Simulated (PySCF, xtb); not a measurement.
acetic acid cation (C2H4O2), SMILES CC(=O)O (connectivity only; charge and spin as stated), charge +1, multiplicity 2. The values are those of a single conformer.

Harmonic wavenumbers (cm⁻¹) from GFN2-xTB in xtb at its own minimum, in rising order: 140, 337, 519, 546, 636, 768, 870, 937, 1105, 1176, 1227, 1281, 1348, 1791, 2905, 2943, 2964, 3249.

**Question.** What does PBE0-D3(BJ)/def2-SVP (PySCF 2.14.0) give at its own minimum? (The exact figures need the calculation; the answer reports its results.)

**Answer.** 118, 364, 476, 551, 677, 902, 969, 982, 1191, 1264, 1351, 1407, 1451, 1642, 3033, 3141, 3186, 3689. Paired by order, the mean absolute difference is 116 cm⁻¹ and the zero-point energies are 35.4 and 37.7 kcal/mol.
